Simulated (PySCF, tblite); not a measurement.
# C2H5N: protonation, NMR shifts, electronic excitations, part 2 of 2

tblite 0.8.0 and PySCF 2.14.0. Atoms count from 0. The steps go on from the part before.

## 14. Single point (C₂H₅N): wB97X-D3(BJ)/def2-TZVP in benzonitrile

Geometry: PBE0-D3(BJ)/def2-SVP.

The job: settings as JSON, then the geometry in Å.

```
{"job": {"kind": "sp", "xc": "wB97X", "basis": "def2-TZVP", "d3": "d3bj", "grid": 2, "solvent": "benzonitrile"}, "charge": 0, "multiplicity": 1}
C      1.247922    -0.191296     0.354563
N      0.133449    -0.747657     0.157043
C     -0.979061     0.065685    -0.242335
H      2.112455    -0.798447     0.661248
H      1.417475     0.899696     0.235710
H     -0.743186     1.144838    -0.344164
H     -1.373214    -0.303156    -1.203243
H     -1.796016    -0.051001     0.488256
```

The log of the run:

```text
final grid: 60272 points
cycle   1  E = -134.0542831798  dE = -7.250e-04  |g| = 2.281e-02  |ddm| = 1.177e-01
cycle   2  E = -134.0543377676  dE = -5.459e-05  |g| = 2.304e-02  |ddm| = 4.570e-02
cycle   3  E = -134.0544453934  dE = -1.076e-04  |g| = 3.137e-03  |ddm| = 1.410e-02
cycle   4  E = -134.0544521996  dE = -6.806e-06  |g| = 9.201e-04  |ddm| = 1.477e-02
cycle   5  E = -134.0544527142  dE = -5.146e-07  |g| = 2.839e-04  |ddm| = 4.082e-03
cycle   6  E = -134.0544527468  dE = -3.261e-08  |g| = 7.753e-05  |ddm| = 7.475e-04
cycle   7  E = -134.0544527507  dE = -3.851e-09  |g| = 2.512e-05  |ddm| = 3.257e-04
converged SCF energy = -134.0544527507
```

Run time: 4.4 s. Hardware: 1 thread of Arm Neoverse N1, shared host; peak memory 0.53 GiB.

## 15. Single point (C₂H₆N+): wB97X-D3(BJ)/def2-TZVP in benzonitrile

Geometry: PBE0-D3(BJ)/def2-SVP.

The job: settings as JSON, then the geometry in Å.

```
{"job": {"kind": "sp", "xc": "wB97X", "basis": "def2-TZVP", "d3": "d3bj", "grid": 2, "solvent": "benzonitrile"}, "charge": 1, "multiplicity": 1}
C      1.283530    -0.124195     0.426162
N      0.094609    -0.570797     0.327124
C     -1.060198     0.134162    -0.210758
H      2.069194    -0.758791     0.850478
H      1.513011     0.892543     0.086294
H     -0.766196     1.142074    -0.526709
H     -1.454192    -0.433068    -1.066560
H     -1.835038     0.189972     0.567535
H     -0.083426    -1.526301     0.655048
```

The log of the run:

```text
final grid: 65640 points
cycle   1  E = -134.5098045082  dE = -5.734e-04  |g| = 1.128e-02  |ddm| = 8.948e-02
cycle   2  E = -134.5098385130  dE = -3.400e-05  |g| = 9.404e-03  |ddm| = 2.312e-02
cycle   3  E = -134.5098555396  dE = -1.703e-05  |g| = 2.055e-03  |ddm| = 5.484e-03
cycle   4  E = -134.5098574231  dE = -1.883e-06  |g| = 4.228e-04  |ddm| = 4.738e-03
cycle   5  E = -134.5098574927  dE = -6.955e-08  |g| = 1.247e-04  |ddm| = 7.401e-04
cycle   6  E = -134.5098574985  dE = -5.892e-09  |g| = 3.621e-05  |ddm| = 1.741e-04
converged SCF energy = -134.5098574985
```

Wall time 4.8 s (1 thread of Arm Neoverse N1, shared host); peak memory 0.57 GiB.

## 16. Protonation: wB97X-D3(BJ)/def2-TZVP

This step combines the energies above: geometries from PBE0-D3(BJ)/def2-SVP, zero-point and thermal terms from PBE0-D3(BJ)/def2-SVP.

The job: settings as JSON, then the geometry in Å.

```
{"job": {"kind": "pa", "geom": {"xc": "PBE0", "basis": "def2-SVP", "d3": "d3bj", "grid": 1}, "hess": 1, "level": {"xc": "wB97X", "basis": "def2-TZVP", "d3": "d3bj", "solvents": ["chloroform", "benzonitrile"]}}, "charge": 0, "multiplicity": 1}
C      1.247922    -0.191296     0.354563
N      0.133449    -0.747657     0.157043
C     -0.979061     0.065685    -0.242335
H      2.112455    -0.798447     0.661248
H      1.417475     0.899696     0.235710
H     -0.743186     1.144838    -0.344164
H     -1.373214    -0.303156    -1.203243
H     -1.796016    -0.051001     0.488256
```

Output (the driver's rows laid out field by field):

```text
protonation site by site, wB97X-D3(BJ)/def2-TZVP // PBE0-D3(BJ)/def2-SVP

row 1
  formula                 C2H6N
  charge                  1
  multiplicity            1
  smiles                  C=[NH+]C
  kept                    yes
  pieces                  1
  point_group             Cs
  atom                    1
  element                 N
  electronic              942.93
  enthalpy                910.34
  free_energy             878.98
  solution                chloroform 1087.27, benzonitrile 1131.72
  share_gas               1.0
  share_solution          chloroform 1.0, benzonitrile 1.0
```

Energy given off on adding a proton (kJ/mol, gas phase, 298 K for the thermal columns):

| site | product | electronic | enthalpy | free energy |
| --- | --- | --- | --- | --- |
| N1 | C=[NH+]C | 942.9 | 910.3 | 879.0 |

Free energies in a continuum (kJ/mol, same sign; the bare proton is left unsolvated, so these are no solution acidities or basicities): benzonitrile: N1 1131.7; chloroform: N1 1087.3.

## 17. NMR shifts: GIAO PBE0/pcSseg-1

The job: settings as JSON, then the geometry in Å.

```
{"job": {"kind": "nmr", "xc": "PBE0", "basis": "pcSseg-1", "pop": false}, "charge": 0, "multiplicity": 1}
C      1.247922    -0.191296     0.354563
N      0.133449    -0.747657     0.157043
C     -0.979061     0.065685    -0.242335
H      2.112455    -0.798447     0.661248
H      1.417475     0.899696     0.235710
H     -0.743186     1.144838    -0.344164
H     -1.373214    -0.303156    -1.203243
H     -1.796016    -0.051001     0.488256
```

Method: GIAO PBE0/pcSseg-1 NMR shielding, non-relativistic, gas phase.

The log of the run:

```text
coarse grid: 6336 points
cycle   1  E = -133.7231664411  dE =  1.626e-01  |g| = 2.633e-01  |ddm| = 2.277e+00
cycle   2  E = -133.7018451702  dE =  2.132e-02  |g| = 4.125e-01  |ddm| = 5.906e-01
cycle   3  E = -133.7411425729  dE = -3.930e-02  |g| = 6.990e-02  |ddm| = 3.447e-01
cycle   4  E = -133.7421281542  dE = -9.856e-04  |g| = 2.052e-02  |ddm| = 5.179e-02
cycle   5  E = -133.7422240895  dE = -9.594e-05  |g| = 2.781e-03  |ddm| = 1.439e-02
cycle   6  E = -133.7422257544  dE = -1.665e-06  |g| = 5.532e-04  |ddm| = 2.597e-03
final grid: 60272 points
cycle   7  E = -133.7585747046  dE = -1.129e-05  |g| = 5.328e-03  |ddm| = 1.229e-02
cycle   8  E = -133.7585722755  dE =  2.429e-06  |g| = 6.265e-03  |ddm| = 9.155e-03
cycle   9  E = -133.7585815879  dE = -9.312e-06  |g| = 1.460e-03  |ddm| = 5.146e-03
cycle  10  E = -133.7585820629  dE = -4.750e-07  |g| = 1.173e-04  |ddm| = 8.848e-04
cycle  11  E = -133.7585820651  dE = -2.241e-09  |g| = 4.335e-05  |ddm| = 8.201e-05
cycle  12  E = -133.7585820655  dE = -4.317e-10  |g| = 9.997e-06  |ddm| = 3.818e-05
converged SCF energy = -133.7585820655

GIAO shielding tensors (ppm)
atom      isotropic    diamagn.    paramagn.     s11        s22        s33       span
  0 C       27.019     254.543    -227.524    -77.219     50.601    107.675    184.895
  1 N     -144.281     325.463    -469.744   -552.101   -158.366    277.626    829.727
  2 C      131.213     247.572    -116.358    101.159    116.018    176.463     75.304
  3 H       24.132      28.932      -4.799     23.060     23.717     25.620      2.560
  4 H       23.779      30.509      -6.730     20.724     24.890     25.723      4.999
  5 H       28.543      30.417      -1.874     26.720     27.435     31.473      4.754
  6 H       27.412      28.968      -1.555     25.053     26.326     30.857      5.804
  7 H       27.415      28.945      -1.530     25.059     26.322     30.863      5.803
```

Run time: 4.3 s. Hardware: 1 thread of Arm Neoverse N1, shared host.

Shifts follow as δ = σ(reference) − σ, with reference shieldings (ppm) from runs at the same level and on the same kind of geometry: $^{1}$H TMS 31.27, $^{13}$C TMS 184.4, $^{15}$N NH3 265.7. The references are single molecules in the gas phase, so shifts against H2O, NH3, PH3, H3PO4 or CFCl3 are not on the usual liquid scales and can be off by tens of ppm. Atoms listed in one row are averaged.

| atoms | environment | σ (ppm) | δ (ppm) | δ scaled to CDCl3 |
| --- | --- | --- | --- | --- |
| C0 | C=N carbon | 27.0 | 157.4 | 152.3 |
| C2 | methyl carbon bonded to N | 131.2 | 53.2 | 51.1 |
| H4 | hydrogen on a C=N carbon | 23.78 | 7.49 | 7.31 |
| H3 | hydrogen on a C=N carbon | 24.13 | 7.13 | 6.98 |
| H5, H6, H7 | hydrogen on a methyl carbon bonded to N | 27.79 | 3.48 | 3.51 |
| N1 | imine nitrogen | -144.3 | 410.0 | – |

The scaled column applies a straight-line fit of computed shieldings to shifts measured in CDCl3 (root-mean-square error 0.21 ppm for H, 2.0 ppm for C).

## 18. Electronic excitations: TDDFT CAM-B3LYP/def2-SVPD

Settings changed since step 17:

```diff
@@ -1,2 +1,2 @@
-{"job": {"kind": "nmr", "xc": "PBE0", "basis": "pcSseg-1", "pop": false}, "charge": 0, "multiplicity": 1}
+{"job": {"kind": "uv", "xc": "CAM-B3LYP", "basis": "def2-SVPD", "nstates": 6, "ntriplets": 0}, "charge": 0, "multiplicity": 1}
 C      1.247922    -0.191296     0.354563
```

Method: TDDFT CAM-B3LYP/def2-SVPD, vertical, gas phase, core orbitals frozen in the response.

The log of the run:

```text
coarse grid: 6336 points
cycle   1  E = -133.7315461360  dE =  1.749e-01  |g| = 2.650e-01  |ddm| = 3.641e+00
cycle   2  E = -133.7228642221  dE =  8.682e-03  |g| = 3.617e-01  |ddm| = 9.595e-01
cycle   3  E = -133.7511733600  dE = -2.831e-02  |g| = 2.945e-02  |ddm| = 4.928e-01
cycle   4  E = -133.7513897896  dE = -2.164e-04  |g| = 9.277e-03  |ddm| = 5.396e-02
cycle   5  E = -133.7514117188  dE = -2.193e-05  |g| = 2.713e-03  |ddm| = 1.715e-02
cycle   6  E = -133.7514139749  dE = -2.256e-06  |g| = 7.573e-04  |ddm| = 4.354e-03
final grid: 60272 points
cycle   7  E = -133.7742733524  dE = -1.242e-05  |g| = 2.115e-03  |ddm| = 2.702e-02
cycle   8  E = -133.7742738253  dE = -4.729e-07  |g| = 1.713e-03  |ddm| = 5.912e-03
cycle   9  E = -133.7742745653  dE = -7.400e-07  |g| = 2.530e-04  |ddm| = 2.326e-03
cycle  10  E = -133.7742745754  dE = -1.015e-08  |g| = 1.445e-04  |ddm| = 4.713e-04
cycle  11  E = -133.7742745800  dE = -4.561e-09  |g| = 1.032e-05  |ddm| = 1.833e-04
cycle  12  E = -133.7742745800  dE = -2.620e-11  |g| = 4.142e-06  |ddm| = 2.627e-05
converged SCF energy = -133.7742745800

Static polarisability (au): isotropic 35.210, principal 26.565 33.214 45.853

Singlet excitations
state   eV       nm        f      main configurations
  1   4.9508    250.4   0.00120   H->L 0.98
  2   7.2743    170.4   0.03306   H->L+1 0.92
  3   7.9427    156.1   0.18001   H-1->L 0.70, H->L+2 0.21
  4   8.1496    152.1   0.09420   H->L+2 0.76, H-1->L 0.20
  5   8.4867    146.1   0.00044   H-1->L+1 0.96
  6   8.6628    143.1   0.00041   H-2->L 0.94
```

It took 7.6 s on 1 thread of Arm Neoverse N1, shared host; peak memory 0.46 GiB.

Frontier orbitals and where they lie:

| orbital | eV | atoms |
| --- | --- | --- |
| HOMO−3 | -13.77 | C2 40 %, N1 20 %, H7 14 % |
| HOMO−2 | -12.15 | C2 32 %, C0 20 %, H5 11 % |
| HOMO−1 | -10.12 | N1 37 %, C0 31 %, C2 15 % |
| HOMO | -8.78 | N1 60 %, C0 14 %, C2 11 % |
| LUMO | 0.83 | C0 37 %, N1 36 %, H4 10 % |
| LUMO+1 | 1.53 | C2 28 %, C0 28 %, H4 10 % |
| LUMO+2 | 2.23 | C0 22 %, C2 20 %, H3 16 % |

With each of the 6 states as a Gaussian band of 0.4 eV half-width at 1/e, the curve within the window shown has maxima at 155 nm (ε 10,000) L/(mol cm). Beyond the last state computed it falls off for lack of states. The curve at chosen wavelengths:

(nm, ε (L/mol/cm)): (138, 86), (144, 1697), (150, 7695), (156, 10204), (161, 6270), (167, 2551), (173, 1377), (179, 604), (185, 159), (191, 26), (196, 4), (202, 0), (208, 0), (214, 1), (220, 3), (226, 9), (231, 17), (237, 30), (243, 43), (249, 48), (255, 46), (261, 37), (266, 28), (272, 18), (278, 10), (284, 6)

Further results of this job:

| property | computed |
| --- | --- |
| dipole moment (D) | 1.56 |
| polarisability (Å³) | 5.22 |
| HOMO–LUMO gap (eV) | 9.61 |
| −ε(HOMO) (eV) | 8.78 |

## 19. NMR shifts (C2H6N+): GIAO PBE0/pcSseg-1

The job: settings as JSON, then the geometry in Å.

```
{"job": {"kind": "nmr", "xc": "PBE0", "basis": "pcSseg-1", "pop": false}, "charge": 1, "multiplicity": 1}
C      1.283530    -0.124195     0.426162
N      0.094609    -0.570797     0.327124
C     -1.060198     0.134162    -0.210758
H      2.069194    -0.758791     0.850478
H      1.513011     0.892543     0.086294
H     -0.766196     1.142074    -0.526709
H     -1.454192    -0.433068    -1.066560
H     -1.835038     0.189972     0.567535
H     -0.083426    -1.526301     0.655048
```

With the program's defaults for keys left out, this is: GIAO PBE0/pcSseg-1 NMR shielding, non-relativistic, gas phase.

The log of the run:

```text
coarse grid: 6960 points
cycle   1  E = -134.0843737752  dE =  4.799e-01  |g| = 2.255e-01  |ddm| = 2.327e+00
cycle   2  E = -134.0860246189  dE = -1.651e-03  |g| = 2.546e-01  |ddm| = 4.232e-01
cycle   3  E = -134.0991516290  dE = -1.313e-02  |g| = 5.403e-02  |ddm| = 1.489e-01
cycle   4  E = -134.0995629240  dE = -4.113e-04  |g| = 2.961e-02  |ddm| = 4.605e-02
cycle   5  E = -134.0997701589  dE = -2.072e-04  |g| = 3.433e-03  |ddm| = 1.945e-02
cycle   6  E = -134.0997728197  dE = -2.661e-06  |g| = 7.895e-04  |ddm| = 2.916e-03
final grid: 65640 points
cycle   7  E = -134.1146993514  dE = -1.655e-05  |g| = 6.230e-03  |ddm| = 1.419e-02
cycle   8  E = -134.1146982873  dE =  1.064e-06  |g| = 6.746e-03  |ddm| = 8.006e-03
cycle   9  E = -134.1147085314  dE = -1.024e-05  |g| = 1.472e-03  |ddm| = 4.322e-03
cycle  10  E = -134.1147090104  dE = -4.790e-07  |g| = 1.566e-04  |ddm| = 8.697e-04
cycle  11  E = -134.1147090149  dE = -4.541e-09  |g| = 3.358e-05  |ddm| = 8.325e-05
cycle  12  E = -134.1147090151  dE = -2.258e-10  |g| = 1.232e-05  |ddm| = 2.546e-05
converged SCF energy = -134.1147090151

GIAO shielding tensors (ppm)
atom      isotropic    diamagn.    paramagn.     s11        s22        s33       span
  0 C        0.442     253.776    -253.334    -90.998    -46.272    138.596    229.594
  1 N       19.380     326.879    -307.499   -152.311      2.370    208.079    360.390
  2 C      137.841     248.169    -110.328    112.250    120.363    180.910     68.660
  3 H       23.039      26.353      -3.314     20.723     22.291     26.105      5.382
  4 H       22.895      28.262      -5.367     19.842     22.674     26.171      6.329
  5 H       27.271      29.063      -1.791     24.335     26.146     31.333      6.999
  6 H       27.008      27.349      -0.341     23.662     25.057     32.303      8.641
  7 H       27.007      27.131      -0.124     23.659     25.066     32.295      8.636
  8 H       22.168      29.612      -7.444     18.096     24.067     24.339      6.243
```

Run time: 4.9 s. Hardware: 1 thread of Arm Neoverse N1, shared host; peak memory 0.46 GiB.

Shifts follow as δ = σ(reference) − σ, with reference shieldings (ppm) from runs at the same level and on the same kind of geometry: $^{1}$H TMS 31.27, $^{13}$C TMS 184.4, $^{15}$N NH3 265.7. The references are single molecules in the gas phase, so shifts against H2O, NH3, PH3, H3PO4 or CFCl3 are not on the usual liquid scales and can be off by tens of ppm. Atoms listed in one row are averaged.

| atoms | environment | σ (ppm) | δ (ppm) |
| --- | --- | --- | --- |
| C0 | carbon bonded to N, 2 H | 0.4 | 184.0 |
| C2 | carbon bonded to N, 3 H | 137.8 | 46.6 |
| H8 | hydrogen on a nitrogen bonded to 2 C | 22.17 | 9.10 |
| H4 | hydrogen on a carbon bonded to N | 22.90 | 8.37 |
| H3 | hydrogen on a carbon bonded to N | 23.04 | 8.23 |
| H5, H6, H7 | hydrogen on a carbon bonded to N | 27.10 | 4.17 |
| N1 | nitrogen bonded to 2 C, H | 19.4 | 246.3 |

## 20. Electronic excitations (C2H6N+): TDDFT CAM-B3LYP/def2-SVPD

Settings changed since step 19:

```diff
@@ -1,2 +1,2 @@
-{"job": {"kind": "nmr", "xc": "PBE0", "basis": "pcSseg-1", "pop": false}, "charge": 1, "multiplicity": 1}
+{"job": {"kind": "uv", "xc": "CAM-B3LYP", "basis": "def2-SVPD", "nstates": 6, "ntriplets": 0}, "charge": 1, "multiplicity": 1}
 C      1.283530    -0.124195     0.426162
```

With the program's defaults for keys left out, this is: TDDFT CAM-B3LYP/def2-SVPD, vertical, gas phase, core orbitals frozen in the response.

The log of the run:

```text
coarse grid: 6960 points
cycle   1  E = -134.0824734075  dE =  5.243e-01  |g| = 2.710e-01  |ddm| = 3.884e+00
cycle   2  E = -134.0967318996  dE = -1.426e-02  |g| = 2.191e-01  |ddm| = 6.269e-01
cycle   3  E = -134.1070202839  dE = -1.029e-02  |g| = 5.053e-02  |ddm| = 2.471e-01
cycle   4  E = -134.1073979481  dE = -3.777e-04  |g| = 2.629e-02  |ddm| = 7.111e-02
cycle   5  E = -134.1075515330  dE = -1.536e-04  |g| = 3.325e-03  |ddm| = 2.830e-02
cycle   6  E = -134.1075542305  dE = -2.698e-06  |g| = 9.024e-04  |ddm| = 5.904e-03
final grid: 65640 points
cycle   7  E = -134.1292544850  dE = -1.729e-05  |g| = 3.062e-03  |ddm| = 2.932e-02
cycle   8  E = -134.1292548899  dE = -4.049e-07  |g| = 2.948e-03  |ddm| = 7.247e-03
cycle   9  E = -134.1292568138  dE = -1.924e-06  |g| = 5.463e-04  |ddm| = 3.034e-03
cycle  10  E = -134.1292568771  dE = -6.326e-08  |g| = 1.325e-04  |ddm| = 5.890e-04
cycle  11  E = -134.1292568807  dE = -3.604e-09  |g| = 2.375e-05  |ddm| = 1.712e-04
cycle  12  E = -134.1292568809  dE = -1.357e-10  |g| = 6.688e-06  |ddm| = 3.528e-05
converged SCF energy = -134.1292568809

Static polarisability (au): isotropic 29.565, principal 22.069 27.332 39.294

Singlet excitations
state   eV       nm        f      main configurations
  1   7.8306    158.3   0.00148   H-2->L 0.96
  2   7.8435    158.1   0.28643   H->L 0.97
  3   8.2406    150.5   0.00022   H-1->L 0.97
  4  10.0504    123.4   0.00023   H->L+1 0.95
  5  10.5563    117.5   0.00166   H-4->L 0.93
  6  10.6901    116.0   0.08477   H-3->L 0.95
```

It took 8.9 s on 1 thread of Arm Neoverse N1, shared host; peak memory 0.49 GiB.

Frontier orbitals and where they lie:

| orbital | eV | atoms |
| --- | --- | --- |
| HOMO−3 | -20.63 | N1 37 %, C2 27 %, C0 13 % |
| HOMO−2 | -19.35 | C0 32 %, N1 19 %, H3 15 % |
| HOMO−1 | -18.68 | C2 46 %, H5 24 %, N1 9 % |
| HOMO | -17.40 | N1 28 %, C2 27 %, C0 18 % |
| LUMO | -6.61 | C0 48 %, N1 32 %, H4 7 % |
| LUMO+1 | -3.69 | H8 28 %, C0 20 %, N1 16 % |
| LUMO+2 | -2.69 | H4 26 %, C0 19 %, H8 18 % |

With each of the 6 states as a Gaussian band of 0.4 eV half-width at 1/e, the curve within the window shown has maxima at 158 nm (ε 12,000), 116 nm (ε 3,500) L/(mol cm). Beyond the last state computed it falls off for lack of states. The curve at chosen wavelengths:

```json
{"nm": "113", "ε (L/mol/cm)": "1976"}
{"nm": "115", "ε (L/mol/cm)": "3235"}
{"nm": "118", "ε (L/mol/cm)": "2956"}
{"nm": "120", "ε (L/mol/cm)": "1708"}
{"nm": "122", "ε (L/mol/cm)": "703"}
{"nm": "125", "ε (L/mol/cm)": "110"}
{"nm": "127", "ε (L/mol/cm)": "26"}
{"nm": "129", "ε (L/mol/cm)": "6"}
{"nm": "132", "ε (L/mol/cm)": "1"}
{"nm": "134", "ε (L/mol/cm)": "0"}
{"nm": "136", "ε (L/mol/cm)": "0"}
{"nm": "139", "ε (L/mol/cm)": "8"}
{"nm": "141", "ε (L/mol/cm)": "37"}
{"nm": "143", "ε (L/mol/cm)": "147"}
{"nm": "145", "ε (L/mol/cm)": "469"}
{"nm": "148", "ε (L/mol/cm)": "1837"}
{"nm": "150", "ε (L/mol/cm)": "3632"}
{"nm": "152", "ε (L/mol/cm)": "6072"}
{"nm": "155", "ε (L/mol/cm)": "9837"}
{"nm": "157", "ε (L/mol/cm)": "11376"}
{"nm": "159", "ε (L/mol/cm)": "11563"}
{"nm": "162", "ε (L/mol/cm)": "9493"}
{"nm": "164", "ε (L/mol/cm)": "7271"}
{"nm": "166", "ε (L/mol/cm)": "5043"}
{"nm": "169", "ε (L/mol/cm)": "2459"}
{"nm": "171", "ε (L/mol/cm)": "1373"}
```

Ground-state properties from the same run:

| property | computed |
| --- | --- |
| polarisability (Å³) | 4.38 |
| HOMO–LUMO gap (eV) | 10.78 |
| −ε(HOMO) (eV) | 17.40 |

## 21. Spectra of the species

The job: settings as JSON, then the geometry in Å.

```
{"job": {"kind": "pa", "geom": {"xc": "PBE0", "basis": "def2-SVP", "d3": "d3bj", "grid": 1}, "hess": 1, "level": {"xc": "wB97X", "basis": "def2-TZVP", "d3": "d3bj", "solvents": ["chloroform", "benzonitrile"]}, "spectra": true}, "charge": 0, "multiplicity": 1}
C      1.247922    -0.191296     0.354563
N      0.133449    -0.747657     0.157043
C     -0.979061     0.065685    -0.242335
H      2.112455    -0.798447     0.661248
H      1.417475     0.899696     0.235710
H     -0.743186     1.144838    -0.344164
H     -1.373214    -0.303156    -1.203243
H     -1.796016    -0.051001     0.488256
```

The log of the run:

```text
nmr C=NC +0: GIAO PBE0/pcSseg-1 NMR shielding, non-relativistic, gas phase
uv C=NC +0: TDDFT CAM-B3LYP/def2-SVPD, vertical, gas phase, core orbitals frozen in the response
nmr C=[NH+]C +1: GIAO PBE0/pcSseg-1 NMR shielding, non-relativistic, gas phase
uv C=[NH+]C +1: TDDFT CAM-B3LYP/def2-SVPD, vertical, gas phase, core orbitals frozen in the response
```

It took 26 s on 1 thread of Arm Neoverse N1, shared host; peak memory 0.49 GiB.

This step only lists the spectra that were run on the species above.

## 22. What came out

This closing draws on all 2 parts.

| quantity | value |
| --- | --- |
| strongest single infrared mode (GFN2-xTB) | 2882 cm⁻¹, 105 km/mol |
| zero-point energy (GFN2-xTB) | 41.5 kcal/mol |
| point group | Cs |
| rotational constants (main isotopes) | 53.94, 10.68, 9.44 GHz |
| proton affinity (−ΔH), N1 (wB97X-D3(BJ)/def2-TZVP) | 910.3 kJ/mol |
| $^{13}$C shifts against TMS (PBE0/pcSseg-1) | 157.4, 53.2 ppm |
| $^{1}$H shifts against TMS (PBE0/pcSseg-1, means over atoms taken as alike) | 7.49, 7.13, 3.48 ppm |
| $^{15}$N shifts against NH3 (PBE0/pcSseg-1) | 410.0 ppm |
| lowest singlet (CAM-B3LYP/def2-SVPD) | 4.95 eV (250 nm), f = 0.001 |
| brightest single state of those computed | state 3, 7.94 eV, f = 0.180 |

What this shows: All 18 modes are real, so the xTB geometry is a minimum. The strongest single mode, at 2882 cm⁻¹, moves mainly H5. Unscaled tight-binding wavenumbers are off by several per cent, some by more. Its intensities can rank the bands wrongly. Relaxing lowered the energy by 0.032 eV in 2 steps; the close pair that moved most is C0–H3, from 1.080 to 1.100 Å (PBE0/def2-SVP). The proton affinity (−ΔH) at N1 is 910.3 kJ/mol at wB97X-D3(BJ)/def2-TZVP; zero-point and thermal terms move it by -32.6 kJ/mol from the electronic value. At PBE0/pcSseg-1: The largest span, 830 ppm, is at N1, where the paramagnetic term is -470 ppm. The first singlet state (HOMO→LUMO 0.98) lies at 4.95 eV and is weak; of the 6 states computed, the strongest absorption comes from state 3 at 7.94 eV.
